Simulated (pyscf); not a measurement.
**Elimination: H₃C–CH₂–OH₂⁺ (SMILES CC[OH2+]) -> H₃O⁺ (SMILES [OH3+]) + H₂C=CH₂ (SMILES C=C)**

Gas phase, singlet surface, charge 1. Bonds broken: O1–C6, H2–C5. Bonds formed: O1–H2. Optimised with ωB97X-D3(BJ)/def2-SVP in PySCF. MP2 and CC: frozen core, UHF for open shells. ΔMP2 is the change of the MP2 total energy from the triple- to the quadruple-zeta basis.

Transition state (Å):

```xyz
10

O      1.3990    -1.1783     0.1864
H     -0.2628    -0.5332     1.0935
H      2.2520    -1.3058     0.6292
H      1.4127    -1.8077    -0.5508
C     -0.9436     0.4206     1.1717
C      0.0388     0.8689     0.2829
H     -0.8954     0.7446     2.2184
H     -1.9229     0.1298     0.7728
H      0.9643     1.3386     0.6381
H     -0.0582     0.7269    -0.8006
```

One imaginary mode, 437i cm⁻¹; descent along it reached the two sides named, in the forms told below.

```csv
bond,change,reactant side (Å),saddle,product side
O1–C6,breaks,1.545,2.460,2.8
H2–C5,breaks,1.100,1.174,1.806
O1–H2,forms,2.455,2.000,1.085
```

Electronic energies relative to the reactant's lowest minimum found (kJ/mol):

```json
[
 {"level": "ωB97X-D3(BJ)/def2-TZVP", "barrier": "105.9", "reaction energy": "+165.6", "reverse barrier": "-59.7"},
 {"level": "PBE/def2-TZVP", "barrier": "97.8", "reaction energy": "+154.0", "reverse barrier": "-56.2"},
 {"level": "r²SCAN/def2-TZVP", "barrier": "102.5", "reaction energy": "+159.3", "reverse barrier": "-56.8"},
 {"level": "B3LYP-D3(BJ)/def2-TZVP", "barrier": "95.2", "reaction energy": "+152.8", "reverse barrier": "-57.6"},
 {"level": "PBE0-D3(BJ)/def2-TZVP", "barrier": "109.6", "reaction energy": "+165.9", "reverse barrier": "-56.3"},
 {"level": "M06-2X/def2-TZVP", "barrier": "108.1", "reaction energy": "+155.5", "reverse barrier": "-47.5"},
 {"level": "ωB97M-D3(BJ)/def2-TZVP", "barrier": "99.7", "reaction energy": "+153.3", "reverse barrier": "-53.6"},
 {"level": "HF/def2-TZVP", "barrier": "93.2", "reaction energy": "+145.6", "reverse barrier": "-52.4"},
 {"level": "MP2/def2-QZVPP", "barrier": "110.0", "reaction energy": "+146.9", "reverse barrier": "-36.9"},
 {"level": "CCSD/def2-TZVPP", "barrier": "108.1", "reaction energy": "+146.2", "reverse barrier": "-38.0"},
 {"level": "CCSD(T)/def2-TZVPP", "barrier": "107.5", "reaction energy": "+144.1", "reverse barrier": "-36.6"},
 {"level": "CCSD(T)/def2-TZVPP + ΔMP2(QZVPP)", "barrier": "106.3", "reaction energy": "+144.6", "reverse barrier": "-38.3"}
]
```

With CCSD(T)/def2-TZVPP + ΔMP2(QZVPP) energies and thermal terms (ideal gas, 1 atm, RRHO with modes under 100 cm⁻¹ raised to 100, one conformer, R ln 2 for rigid chiral ones), in kJ/mol:

| T (K) | ΔH‡ | ΔG‡ | ΔH | ΔG |
|---|---|---|---|---|
| 298 | 88.9 | 84.0 | +130.8 | +90.2 |
| 600 | 91.2 | 77.9 | +130.6 | +48.9 |
| 900 | 91.5 | 71.1 | +127.8 | +8.5 |
| 1200 | 90.7 | 64.4 | +123.7 | -30.6 |

On the reactant side the descent keeps the saddle's mirror plane and ends in an eclipsed structure held by that symmetry, not in a staggered conformer. It lies 18.6 kJ/mol over the lowest minimum found and 87.3 kJ/mol under the saddle at ωB97X-D3(BJ). On the product side the descent ends in a bound adduct, 93.3 kJ/mol under the separated species and 33.6 kJ/mol under the saddle at ωB97X-D3(BJ)/def2-TZVP. At ωB97X-D3(BJ), PBE, r²SCAN, B3LYP-D3(BJ), PBE0-D3(BJ), M06-2X, ωB97M-D3(BJ), HF, MP2, CCSD, CCSD(T), CCSD(T) the saddle lies under the separated products, which points to a path from their complex (located at ωB97X-D3(BJ) alone), and parting the products costs more than the saddle. This is the saddle that the search found; another between the same sides may lie lower. The CCSD(T) − MP2 part came from the unnamed code, without density fitting, on the same reference.
